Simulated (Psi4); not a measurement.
**S2F2 (Difluorodisulfane) at HF/cc-pVTZ-F12 (density fitting, sweep point 2)**

What is the vertical ionisation energy of S2F2 (Difluorodisulfane) at HF/cc-pVTZ-F12 (density fitting, sweep point 2)? 

Program for the calculation: Psi4 1.11.

## (1) The molecule

The species is S2F2 (4 atoms), meant as a singlet with charge 0. As SMILES, `FSSF`. Geometry: relaxed at PBE0-D4/def2-TZVP.

Bond lengths: F1–S2 1.631 Å, S2–S3 1.890 Å, S3–F4 1.631 Å. Angles: F1–S2–S3 108.6°, S2–S3–F4 108.6°.

## (2) A single-point energy at HF/cc-pVTZ-F12 (density fitting, sweep point 2)

job.inp

```
memory 1600 MB

molecule system {
  F     -1.783750    -0.199930    -0.621590
  S     -0.467670     0.764150    -0.632370
  S      1.044990    -0.276390    -0.184720
  F      1.206410    -0.287820     1.438680
  symmetry c1
}

set reference rhf
set puream true
set scf_type df

e_tot, wfn = energy("hf/cc-pVTZ-F12", return_wfn=True)
```

Started as:

```sh
$ psi4 -n 1 job.inp job.out
```

job.out:

```text
[...]
  Running in c1 symmetry.
[...]
  Nuclear repulsion =  230.128319113788450
[...]
  Multiplicity = 1
[...]
  Nalpha       = 25
  Nbeta        = 25
[...]
    Number of basis functions: 230
[...]
   @DF-RHF iter   1:  -993.93865606119903   -3.05350e-01   2.08597e-03 DIIS/ADIIS
[...]
   @DF-RHF iter   8:  -994.02967656435919   -6.87901e-07   4.82827e-07 DIIS
[...]
    Orbital Energies [Eh]
    ---------------------
    Doubly Occupied:
       1A    -92.086716     2A    -92.086712     3A    -26.325759
       4A    -26.325758     5A     -9.079878     6A     -9.079465
       7A     -6.760957     8A     -6.760426     9A     -6.759307
      10A     -6.758749    11A     -6.758163    12A     -6.758156
      13A     -1.626501    14A     -1.622673    15A     -1.122126
      16A     -0.899369    17A     -0.749132    18A     -0.713583
      19A     -0.713275    20A     -0.694739    21A     -0.693822
      22A     -0.628776    23A     -0.510105    24A     -0.439030
      25A     -0.427054
[...]
  @DF-RHF Final Energy:  -994.02967656435919
   => Energetics <=
    Nuclear Repulsion Energy =            230.1283191137884501
    One-Electron Energy =               -1835.5553069380209763
    Two-Electron Energy =                 611.3973112598733906
    Total Energy =                       -994.0296765643591925
[...]
 Multipole Moments:
 ------------------------------------------------------------------------------------
     Multipole            Electronic (a.u.)      Nuclear  (a.u.)        Total (a.u.)
 ------------------------------------------------------------------------------------
 L = 1.  Multiply by 2.5417464519 to convert [e a0] to [Debye]
 Dipole X            :         -0.3595068            0.6946095            0.3351027
 Dipole Y            :         -0.3037370            0.5868381            0.2831011
 Dipole Z            :          0.5088293           -0.9830746           -0.4742453
 Magnitude           :                                                    0.6460252
[...]
```

Run time: 6.6 s. Hardware: 1 thread of Intel Xeon at 2.70GHz, shared host; peak memory 0.51 GiB.

## (3) The doublet cation

calc.inp

```
memory 1600 MB

molecule mol {
  1 2
  F     -1.783750    -0.199930    -0.621590
  S     -0.467670     0.764150    -0.632370
  S      1.044990    -0.276390    -0.184720
  F      1.206410    -0.287820     1.438680
  symmetry c1
}

set {
  basis     cc-pVTZ-F12
  reference uhf
  puream    true
  scf_type  df
  maxiter   100
}

energy('scf')
```

Started as:

```sh
$ psi4 -n 1 calc.inp calc.out
```

calc.out:

```text
[...]
  Running in c1 symmetry.
[...]
  Nuclear repulsion =  230.128319113788450
[...]
  Multiplicity = 2
[...]
  Nalpha       = 25
  Nbeta        = 24
[...]
    Number of basis functions: 230
[...]
   @DF-UHF iter   1:  -993.49101084609924    1.42295e-01   2.36079e-03 ADIIS/DIIS
[...]
   @DF-UHF iter  12:  -993.64706409520818   -3.74968e-07   7.24711e-07 DIIS
[...]
   @S^2 Observed:                8.455813916E-01
[...]
    Orbital Energies [Eh]
    ---------------------
    Alpha Occupied:
       1A    -92.401177     2A    -92.401173     3A    -26.591237
       4A    -26.591226     5A     -9.390128     6A     -9.389711
       7A     -7.079003     8A     -7.078843     9A     -7.067573
      10A     -7.066649    11A     -7.065790    12A     -7.065788
      13A     -1.884931    14A     -1.880248    15A     -1.422891
      16A     -1.185020    17A     -1.014463    18A     -0.974302
      19A     -0.973913    20A     -0.949464    21A     -0.945298
      22A     -0.903148    23A     -0.785737    24A     -0.750984
      25A     -0.730539
    Alpha Virtual:
[...]
  @DF-UHF Final Energy:  -993.64706409520818
   => Energetics <=
    Nuclear Repulsion Energy =            230.1283191137884501
    One-Electron Energy =               -1821.5535843484769885
    Two-Electron Energy =                 597.7782011394804158
    Total Energy =                       -993.6470640952081794
  UHF NO Occupations:
  HONO-2 :   23  A 1.9976742
  HONO-1 :   24  A 1.9590606
[...]
 Multipole Moments:
 ------------------------------------------------------------------------------------
     Multipole            Electronic (a.u.)      Nuclear  (a.u.)        Total (a.u.)
 ------------------------------------------------------------------------------------
 L = 1.  Multiply by 2.5417464519 to convert [e a0] to [Debye]
 Dipole X            :         -0.2011018            0.6946095            0.4935077
 Dipole Y            :         -0.1699004            0.5868381            0.4169377
 Dipole Z            :          0.2846406           -0.9830746           -0.6984340
 Magnitude           :                                                    0.9514183
[...]
```

It took 9.3 s on 1 thread of Intel Xeon at 2.70GHz, shared host; peak memory 0.51 GiB.

## (4) What came out

Level: HF/cc-pVTZ-F12 (density fitting, sweep point 2).

| quantity | value |
| --- | --- |
| singlet S2F2: total energy | -994.02968 Eh |
| singlet S2F2: dipole moment | 1.64 D |
| singlet S2F2: HOMO energy | -11.62 eV |
| singlet S2F2: LUMO energy | 1.38 eV |
| singlet S2F2: HOMO–LUMO gap | 13.00 eV |
| doublet cation: total energy | -993.64706 Eh |
| doublet cation: HOMO energy (highest over α and β) | -18.17 eV |
| doublet cation: LUMO energy (lowest over α and β) | -9.26 eV |
| doublet cation: ⟨S²⟩ | 0.846 |
| vertical ionisation energy (to the doublet cation) | 10.411 eV |

Removing an electron at fixed nuclei costs 10.41 eV (240 kcal/mol). The negative HOMO energy of the first species, 11.62 eV, lies 1.21 eV above that difference.
